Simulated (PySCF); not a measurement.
**wB97X-V/STO-6G run of S2F2 (Difluorodisulfane)**

Aim: the vertical ionisation energy of S2F2 (Difluorodisulfane) at wB97X-V/STO-6G, from 2 runs. Input form: a Python script.

Program for the calculation: PySCF 2.14.0.

17 further runs of the same task are left out: 5 that didn't finish, 12 set aside as unsound or not needed.

**1. The system as given**

S2F2 has 4 atoms, charge 0, and is taken as a singlet. SMILES: `FSSF`. The coordinates come from a GFN2-xTB relaxation.

Bond lengths: F1–S2 1.695 Å, S2–S3 1.921 Å, S3–F4 1.694 Å. Angles: F1–S2–S3 106.1°, S2–S3–F4 105.9°.

**2. The energy at wB97X-V/STO-6G**

input.py reads:

```python
from pyscf import gto, dft

mol = gto.M(
    atom=[
    ('F', (-1.807340, -0.221690, -0.627860)),
    ('S', (-0.459150, 0.805490, -0.623660)),
    ('S', (1.055580, -0.303530, -0.217800)),
    ('F', (1.210900, -0.280260, 1.469320)),
],
    verbose=3,
    max_memory=1860,
    basis='sto-6g',
)

calc0 = dft.RKS(mol, xc='wb97x-v')
calc0.grids.level = 5
calc0.nlcgrids.level = 1
calc0.conv_tol = 1e-10
calc0.kernel()
if not calc0.converged:
    calc0 = calc0.newton().run(calc0.mo_coeff, calc0.mo_occ)

etot = calc0.e_tot
print('Final energy', etot)
```

The run is started by

```sh
$ OMP_NUM_THREADS=1 python input.py
```

The program printed:

```text
converged SCF energy = -991.995401915706
Final energy -991.9954019157055
```

Wall time 27 s (1 thread of Intel Xeon 6975P-C (Granite Rapids), shared host); peak memory 0.24 GiB.

**3. The doublet cation**

input.py reads:

```python
from pyscf import gto, dft

mol = gto.M(
    atom='''
F       -1.807340      -0.221690      -0.627860
S       -0.459150       0.805490      -0.623660
S        1.055580      -0.303530      -0.217800
F        1.210900      -0.280260       1.469320
''',
    charge=1,
    spin=1,
    max_memory=1860,
    verbose=3,
    basis='sto-6g',
)

mf = dft.UKS(mol, xc='wb97x-v')
mf.grids.level = 5
mf.nlcgrids.level = 1
mf.conv_tol = 1e-10
mf.kernel()
if not mf.converged:
    mf = mf.newton().run(mf.mo_coeff, mf.mo_occ)

energy = mf.e_tot
print('E(%s) = %.9f' % ('WB97X-V', energy))
```

The run is started by

```sh
$ OMP_NUM_THREADS=1 python input.py
```

The program printed:

```text
WARN: HOMO -0.311165324459651 >= LUMO -0.311165324459656

converged SCF energy = -991.721333815118  <S^2> = 0.775212  2S+1 = 2.0250551
E(WB97X-V) = -991.721333815
```

Wall time 69 s (1 thread of Intel Xeon 6975P-C (Granite Rapids), shared host); peak memory 0.25 GiB.

**4. What came out**

Level: wB97X-V/STO-6G.

```
                                          quantity          value
                        singlet S2F2: total energy  -991.99540 Eh
                       singlet S2F2: dipole moment         0.46 D
                         singlet S2F2: HOMO energy       -6.43 eV
                         singlet S2F2: LUMO energy        6.19 eV
                       singlet S2F2: HOMO–LUMO gap       12.62 eV
                      doublet cation: total energy  -991.72133 Eh
doublet cation: HOMO energy (highest over α and β)      -14.42 eV
 doublet cation: LUMO energy (lowest over α and β)       -8.45 eV
                              doublet cation: ⟨S²⟩          0.775
vertical ionisation energy (to the doublet cation)       7.458 eV
```

What this shows: Removing an electron at fixed nuclei costs 7.46 eV (720 kJ/mol). The negative HOMO energy of the first species, 6.43 eV, lies 1.03 eV below that difference. In a minimal basis such a difference can be off by several eV, whatever the method. Mulliken charges (singlet S2F2) run from -0.16 on F4 to +0.16 on S3; they depend strongly on the basis.
